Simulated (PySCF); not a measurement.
## Relatives of pyrazole: proton affinities (298 K, kJ/mol) at the best site tried

Computed at ωB97X-D3(BJ)/def2-TZVP // PBE0-D3(BJ)/def2-SVP with PySCF (density fitting, grid level 2). ωB97X-D3(BJ) is ωB97X-V with D3(BJ) in place of VV10. Enthalpies at 298.15 K use unscaled PBE0-D3(BJ)/def2-SVP harmonic frequencies.

Starting point: pyrazole, `c1cn[nH]c1` (C3H4N2), 908 (`c1c[nH][nH+]c1`).

| molecule | value | change | site or products |
| --- | --- | --- | --- |
| 4-aminopyrazole, `Nc1cn[nH]c1` (C3H5N3) | 928 | 20 | `Nc1c[nH][nH+]c1` |
| 2-methylimidazole, `Cc1ncc[nH]1` (C4H6N2) | 982 | 74 | `Cc1[nH]cc[nH+]1` |

Gas phase, one low conformer a species, no spin-orbit coupling; the best conformer of a species may have been missed, which can turn small differences round.

Task: How does the value change on going from the starting point to `c1cn[nH]n1` (C2H3N3)?

Result: It falls by 70 to 838 (`c1c[nH+][nH]n1`).

Time and hardware: 4 timed runs behind this (inputs of 8 to 12 atoms) took 7.8 to 23 min of wall time each, on one thread of various Arm Neoverse processors. The hosts were shared with other jobs, which can slow a run.
